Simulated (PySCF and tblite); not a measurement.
Values are calculated unless marked as measured or tabulated.
C5H11N, numbered as in [CH3:1][CH2:2]/[CH:3]=[N:4]/[CH2:5][CH3:6].

Conformers came from 90 starts (ETKDG and KDG, MMFF94s, GFN2-xTB); geometries are GFN2-xTB. Free energies are B3LYP-D3(BJ)/def2-SVP (IEF-PCM, acetonitrile) single points with GFN2-xTB rigid-rotor and vibrational terms (modes under about 100 cm⁻¹ blended into free rotors). Symmetry numbers and mirror images are counted. Conformers within 2.5 kcal/mol (GFN2-xTB free energy) were kept, 5 at most. GIAO shieldings: KT2/pcSseg-1 (IEF-PCM, acetonitrile). Shifts are against TMS (¹H), TMS (¹³C) at the same level. Programs: PySCF with density fitting and tblite.

Task: List the conformer-averaged shifts at 298.15 K.

Result: ¹H: 8.12 (H3, 1H), 3.74 (H5, 2H), 2.40 (H2, 2H), 1.26 (H6, 3H), 1.05 (H1, 3H) ppm. ¹³C: 159.4 (C3), 61.5 (C5), 35.8 (C2), 20.5 (C6), 11.8 (C1) ppm.

Task: How do the conformers differ?

Result: Torsions listed: C1–C2–C3–N4, C3–N4–C5–C6. Of a mirror pair one member is shown.
```
conformer         shape  weight %
        1    -1°, -121°      80.6
        2  -124°, -121°      19.4
```

```
signal      1      2  average
    H1   1.03   1.11     1.05
    H2   2.43   2.27     2.40
    H3   8.19   7.84     8.12
    H5   3.75   3.66     3.74
    H6   1.26   1.24     1.26
    C1   11.5   13.2     11.8
    C2   35.5   37.3     35.8
    C3  159.2  160.1    159.4
    C5   61.6   61.4     61.5
    C6   20.5   20.4     20.5
```

Shifts are unscaled: against experiment ¹³C can be off by 15 ppm or more and ¹H by 0.8 ppm.

Time and hardware: the calculation behind this (17 atoms in its input) took 93 s on one thread of Arm Neoverse V1. The host was shared with other jobs, which can slow a run.
